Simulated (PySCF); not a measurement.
# CH3Cl (chloromethane): levels of theory compared

Aim: a comparison of 6 runs (M06-2X/STO-6G, UPBE0/STO-6G, RPA@PBE/STO-6G, MP2/STO-6G, UMP2/STO-6G, CCSD(T)/STO-6G) of CH3Cl (chloromethane). Input form: a Python script.

The calculation is run with PySCF 2.14.0.

### Step 1. The system as given

CH3Cl: 5 atoms, total charge 0, spin state singlet. SMILES: `CCl`. The shape was changed from the relaxed one by the stated rule. At this shape the atoms don't form one bonded unit as the SMILES string has it.

Bond lengths: C1–Cl2 1.773 Å, C1–H4 1.088 Å, C1–H5 1.088 Å. Angles: Cl2–C1–H4 108.7°, Cl2–C1–H5 108.6°, H4–C1–H5 110.3°.

### Step 2. A single-point energy at M06-2X/STO-6G (run 1)

Input file mol.xyz:

```xyz
5

C      0.174125     1.315743    -1.376845
Cl     1.764425     1.014943    -2.100645
H     -0.284800    -0.715400     0.844700
H     -0.584975     1.208643    -2.148245
H      0.161225     2.325443    -0.973045
```

Input file input.py:

```python
from pyscf import gto, dft

mol = gto.Mole()
mol.atom = 'mol.xyz'
mol.max_memory = 1860
mol.spin = 0
mol.verbose = 3
mol.basis = 'sto-6g'
mol.build()

ks = dft.RKS(mol)
ks.xc = 'm06-2x'
ks.grids.level = 5
ks.conv_tol = 1e-10
ks.kernel()
if not ks.converged:
    ks = ks.newton().run(ks.mo_coeff, ks.mo_occ)

etot = ks.e_tot
print('Final energy', etot)
```

Command:

```console
OMP_NUM_THREADS=1 python input.py
```

The log of the run:

```text
converged SCF energy = -498.050853845892
Final energy -498.05085384589233
```

Wall time 4.5 s (1 thread of Arm Neoverse V1, shared host); peak memory 0.19 GiB.

### Step 3. A single-point energy at UPBE0/STO-6G (run 2)

Input file run.py:

```python
from pyscf import gto, dft

mol = gto.M(
    atom='''
C      0.174125     1.315743    -1.376845
Cl     1.764425     1.014943    -2.100645
H     -0.284800    -0.715400     0.844700
H     -0.584975     1.208643    -2.148245
H      0.161225     2.325443    -0.973045
''',
    basis='sto-6g',
    verbose=3,
    max_memory=1860,
)

mf = dft.UKS(mol)
mf.xc = 'pbe0'
mf.grids.level = 5
mf.conv_tol = 1e-10
mf.kernel()
if not mf.converged:
    mf = mf.newton().run(mf.mo_coeff, mf.mo_occ)
for _ in range(3):
    mo, _, stable, _ = mf.stability(return_status=True)
    if stable:
        break
    mf.kernel(mf.make_rdm1(mo, mf.mo_occ))

etot = mf.e_tot
print('E = %.10f Eh' % etot)
```

Command:

```console
OMP_NUM_THREADS=1 python run.py
```

The log of the run:

```text
converged SCF energy = -497.939324517953  <S^2> = 1.2674306e-11  2S+1 = 1
<class 'pyscf.dft.uks.UKS'> wavefunction is stable in the internal stability analysis
E = -497.9393245180 Eh
```

Run time: 15 s. Hardware: 1 thread of Arm Neoverse V1, shared host; peak memory 0.35 GiB.

Runs 3 to 5 aren't shown in full; the table further down has their settings and results.

### Step 4. The energy at CCSD(T)/STO-6G (run 6)

Input file run.py:

```python
from pyscf import gto, scf, cc

mol = gto.Mole()
mol.atom = '''
C        0.174125       1.315743      -1.376845
Cl       1.764425       1.014943      -2.100645
H       -0.284800      -0.715400       0.844700
H       -0.584975       1.208643      -2.148245
H        0.161225       2.325443      -0.973045
'''
mol.basis = 'sto-6g'
mol.charge = 0
mol.verbose = 4
mol.spin = 0
mol.max_memory = 1860
mol.build()

mf = scf.RHF(mol)
mf.conv_tol = 1e-10
mf.kernel()
if not mf.converged:
    mf = mf.newton().run(mf.mo_coeff, mf.mo_occ)

mycc = cc.CCSD(mf, frozen=6)
mycc.kernel()
e_t = mycc.ccsd_t()
etot = mycc.e_tot + e_t
print('E = %.10f Eh' % etot)
```

Command:

```console
OMP_NUM_THREADS=1 python run.py
```

The log of the run:

```text
PySCF version 2.14.0

[INPUT] num. atoms = 5
[INPUT] num. electrons = 26
[INPUT] charge = 0
[INPUT] spin (= nelec alpha-beta = 2S) = 0
[INPUT] symmetry False subgroup None
[INPUT] Mole.unit = angstrom
[INPUT] Symbol           X                Y                Z      unit          X                Y                Z       unit  Magmom
[INPUT]  1 C      0.174125000000   1.315743000000  -1.376845000000 AA    0.329048561440   2.486393920314  -2.601859965977 Bohr   0.0
[INPUT]  2 Cl     1.764425000000   1.014943000000  -2.100645000000 AA    3.334280017336   1.917964302044  -3.969643734937 Bohr   0.0
[INPUT]  3 H     -0.284800000000  -0.715400000000   0.844700000000 AA   -0.538194000276  -1.351910069514   1.596251657420 Bohr   0.0
[INPUT]  4 H     -0.584975000000   1.208643000000  -2.148245000000 AA   -1.105442539717   2.284004252373  -4.059594698466 Bohr   0.0
[INPUT]  5 H      0.161225000000   2.325443000000  -0.973045000000 AA    0.304671094433   4.394450388287  -1.838788556877 Bohr   0.0

[... 46 lines left out ...]
converged SCF energy = -497.103644916078
[... 12 lines left out ...]
Init t2, MP2 energy = -497.324988924333  E_corr(MP2) -0.221344008254842
[... 15 lines left out ...]
CCSD converged
[... 2 lines left out ...]
E = -497.4051451862 Eh
```

Wall time 0.93 s (1 thread of Arm Neoverse V1, shared host); peak memory 0.1 GiB.

### Step 5. Overview of the runs

| run | level | follow instability | frozen core orbitals | integration grid | energy (Eh) | dipole moment (D) of the reference | HOMO energy (eV) | LUMO energy (eV) | wall time |
| --- | --- | --- | --- | --- | --- | --- | --- | --- | --- |
| 1 | M06-2X/STO-6G | – | – | 5 | -498.050854 | 1.58 | -4.88 | -1.41 | 4.5 s |
| 2 | UPBE0/STO-6G | yes | – | 5 | -497.939325 | 1.47 | -4.16 | -2.16 | 15 s |
| 3 | RPA@PBE/STO-6G | – | 6 | 5 | -497.400885 | 1.34 | -3.37 | -2.66 | 7.5 s |
| 4 | MP2/STO-6G | – | 6 | – | -497.324989 | 1.87 | -5.48 | 0.44 | 0.91 s |
| 5 | UMP2/STO-6G | yes | 6 | – | -497.380431 | 2.04 | -9.87 | 6.26 | 1 s |
| 6 | CCSD(T)/STO-6G | – | 6 | – | -497.405145 | 1.87 | -5.48 | 0.44 | 0.93 s |

### Step 6. What came out

```
                                          quantity          value
                               run 6: total energy  -497.40515 Eh
       run 6: dipole moment (Hartree–Fock density)         1.87 D
        run 6: HOMO energy (Hartree–Fock orbitals)       -5.48 eV
        run 6: LUMO energy (Hartree–Fock orbitals)        0.44 eV
      run 6: HOMO–LUMO gap (Hartree–Fock orbitals)        5.92 eV
run 6: correlation energy (6 core orbitals frozen)     -301.5 mEh
                             run 6: (T) correction      -8.88 mEh
                              run 6: T1 diagnostic          0.022
```

What this shows: Totals of different functionals can't be ranked against each other. Spin contamination: run 5 ⟨S²⟩ = 1.01. All runs together took 30 s, the longest 15 s.
